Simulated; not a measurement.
Input: A basis named .json is the Basis Set Exchange file of that set.

Input:
```yaml
crystal:
  periodic: [false, false, false]
  atoms:
    - {symbol: P, position_ang: [0.00516854, -0.00153424, 0.11648047]}
    - {symbol: H, position_ang: [-0.05009241, 1.03292111, -0.85964720]}
    - {symbol: H, position_ang: [-0.02743573, -1.00990756, -0.88755990]}
basis:
  gaussian:
    orbitals: def2-TZVPPD.json
    fitting: {mean_field: def2-universal-jkfit, correlation: def2-TZVPPD-RIFIT.json}
total_charge: -1
magnetization: {spin_polarized: false}
correlation: {method: mp2, electrons: outside_noble_gas}
```

Question: What final total energy does it print?

Answer: -342.05503 Eh (RI-MP2/def2-TZVPPD). The basis has 82 functions.
